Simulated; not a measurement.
H3P, SMILES P: the interaction energy of a dimer with the counterpoise correction, run with the Python package of the program (0.2.0).

`h3p_dimer.py`
```python
import dft as az

BASIS_SET = 'def2-SVP'
XC = 'b3lyp'

FIRST = [
    ('P', (0.3429, -0.324, -0.3283)),
    ('H', (0.6129, -0.0305, 1.0005)),
    ('H', (-0.9801, -0.6411, -0.0556)),
    ('H', (0.0243, 0.9957, -0.6165)),
]
SECOND = [
    ('P', (0.2796, -1.8459, 2.8647)),
    ('H', (1.0439, -2.7591, 3.5766)),
    ('H', (0.9571, -2.1047, 1.6818)),
    ('H', (-0.6932, -2.7936, 2.5788)),
]

def energy(atoms, ghosts=()):
    molecule = az.Crystal.molecule()
    for symbol, xyz in atoms:
        molecule = molecule.atom(symbol, xyz)
    calc = (
        molecule.calculation()
        .basis(gaussian=BASIS_SET)
        .functional(XC)
    )
    deck = calc.input()
    if ghosts:
        deck = deck.set(az.key.basis.gaussian.ghost_atoms, [{'symbol': s, 'position_ang': list(xyz)} for s, xyz in ghosts])
    return az.Session.from_dict(deck).plan().execute().report['free_energy_ev']


def main() -> None:
    both = energy(FIRST + SECOND)
    alone = energy(FIRST) + energy(SECOND)
    ghosted = energy(FIRST, SECOND) + energy(SECOND, FIRST)
    print(f'dimer {both:.6f} eV')
    print(f'interaction, uncorrected   {(both - alone):8.3f} eV')
    print(f'interaction, counterpoise  {(both - ghosted):8.3f} eV')
    print(f'basis-set superposition    {(alone - ghosted):8.3f} eV')


if __name__ == '__main__':
    main()
```

How large is the interaction at this pose, and how much of it is basis-set superposition?

Uncorrected it is 0.166 eV, with the counterpoise correction 0.186 eV; the difference, 0.020 eV, is the superposition error. In this basis both values are repulsive.

The output:

```console
$ python h3p_dimer.py
dimer -18669.680321 eV
interaction, uncorrected      0.166 eV
interaction, counterpoise     0.186 eV
basis-set superposition       0.021 eV
```

Caveats:
- These settings explore the input space; basis and method may be short of convergence.
- The dimer is a generated trial pose of unrelaxed monomers, not a minimum, so the figure is no binding energy, and the basis set is small.
- b3lyp holds the VWN-RPA fit, as in Gaussian; the form of ORCA and Turbomole is b3lyp5.
- This level lacks the dispersion part of the attraction (electrostatics and induction are there), which can decide the sign where the interaction is weak.
- The whole script took 4.7 s on 1 thread of Arm Neoverse V1 (shared host), peak memory 0.17 GiB.
